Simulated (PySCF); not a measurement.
C2H3N3.
Bonds: C1–C2 (aromatic), C2–N3 (aromatic), N3–N4 (aromatic), N4–N5 (aromatic), C1–N5 (aromatic). Hydrogens: H6 on C1; H7 on C2; H8 on N3.

The same species was optimised twice, with GFN2-xTB and with PBE0-D3(BJ)/def2-SVP (PySCF), and the same property calculations (PySCF, gas phase) were run on both structures.

```json
{"coordinate": "C1–H6 (Å)", "GFN2-xTB": "1.070", "PBE0-D3(BJ)/def2-SVP": "1.087", "change": "+0.017"}
{"coordinate": "C2–H7 (Å)", "GFN2-xTB": "1.069", "PBE0-D3(BJ)/def2-SVP": "1.086", "change": "+0.017"}
{"coordinate": "N4–N5 (Å)", "GFN2-xTB": "1.274", "PBE0-D3(BJ)/def2-SVP": "1.289", "change": "+0.015"}
{"coordinate": "C1–N5 (Å)", "GFN2-xTB": "1.348", "PBE0-D3(BJ)/def2-SVP": "1.357", "change": "+0.009"}
{"coordinate": "N3–H8 (Å)", "GFN2-xTB": "1.008", "PBE0-D3(BJ)/def2-SVP": "1.013", "change": "+0.005"}
{"coordinate": "C1–C2 (Å)", "GFN2-xTB": "1.375", "PBE0-D3(BJ)/def2-SVP": "1.377", "change": "+0.002"}
{"coordinate": "C2–N3 (Å)", "GFN2-xTB": "1.353", "PBE0-D3(BJ)/def2-SVP": "1.351", "change": "-0.002"}
{"coordinate": "N3–N4 (Å)", "GFN2-xTB": "1.329", "PBE0-D3(BJ)/def2-SVP": "1.330", "change": "+0.001"}
{"coordinate": "N4–N3–H8 (°)", "GFN2-xTB": "121.2", "PBE0-D3(BJ)/def2-SVP": "119.5", "change": "-1.7"}
{"coordinate": "C2–N3–N4 (°)", "GFN2-xTB": "110.2", "PBE0-D3(BJ)/def2-SVP": "111.8", "change": "+1.6"}
{"coordinate": "N3–N4–N5 (°)", "GFN2-xTB": "108.6", "PBE0-D3(BJ)/def2-SVP": "107.4", "change": "-1.2"}
{"coordinate": "C1–C2–N3 (°)", "GFN2-xTB": "103.7", "PBE0-D3(BJ)/def2-SVP": "103.1", "change": "-0.6"}
{"coordinate": "C1–C2–H7 (°)", "GFN2-xTB": "133.0", "PBE0-D3(BJ)/def2-SVP": "133.6", "change": "+0.6"}
{"coordinate": "C2–C1–H6 (°)", "GFN2-xTB": "130.2", "PBE0-D3(BJ)/def2-SVP": "129.6", "change": "-0.6"}
{"coordinate": "C2–C1–N5 (°)", "GFN2-xTB": "108.0", "PBE0-D3(BJ)/def2-SVP": "108.4", "change": "+0.4"}
{"coordinate": "N5–C1–H6 (°)", "GFN2-xTB": "121.8", "PBE0-D3(BJ)/def2-SVP": "122.0", "change": "+0.2"}
```

Rotational constants: A = 10315, B = 10016, C = 5082 MHz (GFN2-xTB) against A = 10156, B = 10002, C = 5039 MHz (PBE0-D3(BJ)/def2-SVP). Point groups within 0.08 Å: Cs and Cs.

On the GFN2-xTB structure: HOMO (eV) -7.71 [PBE0/pcSseg-1]; LUMO (eV) -0.07 [PBE0/pcSseg-1]; dipole (D) 4.46 [PBE0/pcSseg-1]; GIAO shielding of C1 (ppm) 50.9 [PBE0/pcSseg-1]; GIAO shielding of C2 (ppm) 60.0 [PBE0/pcSseg-1]; GIAO shielding of N3 (ppm) 17.5 [PBE0/pcSseg-1]; GIAO shielding of N4 (ppm) -132.2 [PBE0/pcSseg-1]; GIAO shielding of N5 (ppm) -118.0 [PBE0/pcSseg-1].

Task: What do these properties become on the PBE0-D3(BJ)/def2-SVP structure?

Result: 
| property | level | on GFN2-xTB | on PBE0-D3(BJ)/def2-SVP | change |
| --- | --- | --- | --- | --- |
| HOMO (eV) | PBE0/pcSseg-1 | -7.71 | -7.79 | -0.08 |
| LUMO (eV) | PBE0/pcSseg-1 | -0.07 | -0.11 | -0.04 |
| dipole (D) | PBE0/pcSseg-1 | 4.46 | 4.51 | +0.05 |
| energy, GFN2-xTB geometry as zero (kcal/mol) | PBE0/pcSseg-1 | 0.0 | -0.6 | -0.6 |
| GIAO shielding of C1 (ppm) | PBE0/pcSseg-1 | 50.9 | 48.3 | -2.6 |
| GIAO shielding of C2 (ppm) | PBE0/pcSseg-1 | 60.0 | 60.3 | +0.3 |
| GIAO shielding of N3 (ppm) | PBE0/pcSseg-1 | 17.5 | 16.1 | -1.4 |
| GIAO shielding of N4 (ppm) | PBE0/pcSseg-1 | -132.2 | -135.2 | -3.0 |
| GIAO shielding of N5 (ppm) | PBE0/pcSseg-1 | -118.0 | -128.1 | -10.1 |

The heavy atoms differ by 0.010 Å rms after alignment. Among all bonds C1–H6 and C2–H7 change most and about equally (+0.017 Å). Changes are differences of the printed values. Neither structure is proved a minimum here.

Wall time of the runs with 8 atoms in the input: PBE0/pcSseg-1 NMR shielding (2 runs), 4.7 to 7.2 s each; PBE0-D3(BJ)/def2-SVP geometry optimisation, 22 s. They ran on one thread of Arm Neoverse V1 (where recorded). The times give a sense of scale, and aren't a controlled comparison. Some hosts were shared, so the times are rough.
